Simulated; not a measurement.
Results of PBE0-D3(BJ) (PAW) for zinc-blende HgTe.

Numerical settings: plane-wave cutoff 460 eV, 8×8×8 k mesh, Fermi–Dirac smearing 0.01 eV, scalar-relativistic PAW data made under PBE.

Response to compression and expansion:

| V (Å³/atom) | P (GPa) | direct gap at Γ (eV) |
|---|---|---|
| 31.801 | 3.08 | 0.694 |
| 32.638 | 1.54 | 0.608 |
| 33.475 | 0.21 | 0.524 |
| 34.661 | -1.36 | 0.410 |
| 35.149 | -1.91 | 0.365 |

A straight line through the gaps at Γ against ln V gives a volume deformation potential dE_g(Γ)/d ln V of -3.3 eV: the gap at Γ widens under compression.

Spin–orbit coupling is not included; with these elements it can move the gap by several tenths of an eV or more.
